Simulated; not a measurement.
The gradient vanishes at this geometry of BH3.

```xyz
4

B      0.0000     0.0000     0.0000
H     -1.1705    -0.0996    -0.2644
H      0.4500    -0.5660     0.9628
H      0.7204     0.6656    -0.6984
```
Charge 0, spin multiplicity 1.

Q: Is this stationary point a minimum or a saddle point for frozen-core MP2/cc-pVDZ, restricted as run? Give the evidence from the Hessian.

A: Minimum. Modes (cm⁻¹): 1175, 1229, 1229, 2603, 2748, 2748. No other multiplicity that converged ends lower.
